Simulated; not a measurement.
The input, for the program:

```yaml
crystal:
  periodic: [false, false, false]
  atoms:
    - {symbol: Si, position_ang: [0.062749, -0.007649, 1.956721]}
    - {symbol: B, position_ang: [-0.102125, -0.041281, 0.060200]}
    - {symbol: Si, position_ang: [-0.025505, 0.077147, -1.906095]}
    - {symbol: H, position_ang: [0.057604, -1.493723, -2.056353]}
basis:
  gaussian: {orbitals: STO-3G}
magnetization: {spin_polarized: true, initial_magnetization: 2}
hamiltonian: {xc: {name: r2SCAN}}
correlation: {method: ccsdt, electrons: outside_noble_gas, diis_vectors: 4}
output: {forces: true}
```

```sh
$ dft run in.yaml --threads 1 --pin off --events-out ev --progress --plain --max-ram 2393MiB
```

Log:

```
408 factors; integrals over basis functions are off by at most 4.0e-8 eV
mean field evaluation 1: about -16246.0365 eV, gradient 1.3e1 eV
mean field evaluation 2: about -16246.0145 eV, gradient 1.3e1 eV
mean field evaluation 4: about -16247.0177 eV, gradient 5.1e0 eV
mean field evaluation 8: about -16247.3274 eV, gradient 8.7e-2 eV
mean field evaluation 16: about -16247.3277 eV, gradient 4.2e-3 eV
mean field evaluation 32: about -16246.6489 eV, gradient 4.1e0 eV
mean field evaluation 64: about -16246.6755 eV, gradient 6.5e0 eV
mean field evaluation 96: about -16247.2371 eV, gradient 1.6e0 eV
mean field -16247.32770779 eV, -597.0782804269 hartree, gradient 8.6e-6 eV, S^2 2.009643; 9 other end points of the search recorded, 0 dependent functions left out
11 core orbitals not correlated: weight in the atoms' cores, before any rotation towards them, 0.999 or more for the frozen orbitals, at most 0.000 for the correlated occupied ones
reference -16214.99556908 eV, -595.8900962451 hartree; 7, 5 occupied and 6, 8 virtual orbitals, 408 factors
second order -3.04632454 eV of doubles, -0.23877242 eV of singles
cycle   1  -3.69650008 eV  change   -4.1e-1 eV  update   9.2e-2
cycle   2  -3.97429344 eV  change   -2.8e-1 eV  update   4.8e-2
...
cycle  56  -4.18515673 eV  change   -2.0e-8 eV  update   2.8e-7
cycle  57  -4.18515671 eV  change    1.7e-8 eV  update   2.5e-7
cycle  58  -4.18515672 eV  change   -6.8e-9 eV  update   2.2e-7
cycle  59  -4.18515666 eV  change    5.4e-8 eV  update   1.8e-7
cycle  60  -4.18515674 eV  change   -7.3e-8 eV  update   1.6e-7
cycle  61  -4.18515677 eV  change   -3.4e-8 eV  update   1.4e-7
cycle  62  -4.18515674 eV  change    2.9e-8 eV  update   1.1e-7
cycle  63  -4.18515675 eV  change   -4.1e-9 eV  update   9.2e-8
cycle  64  -4.18515675 eV  change  -6.8e-10 eV  update   7.3e-8
cycle  65  -4.18515673 eV  change    1.7e-8 eV  update   6.0e-8
the calculation of the forces begins
Total energy: -16219.18072581 eV, -596.0438979181 hartree
Atom 0 at     0.062749    -0.007649     1.956721 Å, force    -0.144317    -0.010187    -1.357228 eV/Å
Atom 1 at    -0.102125    -0.041281     0.060200 Å, force     0.193210     0.004042     0.779775 eV/Å
Atom 2 at    -0.025505     0.077147    -1.906095 Å, force     0.036637    -1.496952     0.399211 eV/Å
Atom 3 at     0.057604    -1.493723    -2.056353 Å, force    -0.085530     1.503097     0.178242 eV/Å
Dipole moment:    -0.010499     0.059119     0.153804 e Å
```

Forces (eV/Å):
```
Si  -0.144 -0.010 -1.357
B    0.193  0.004  0.780
Si   0.037 -1.497  0.399
H   -0.086  1.503  0.178
```

Ran on 1 thread of Arm Neoverse V2, shared host: 15 s wall, 0.12 GiB peak host memory.
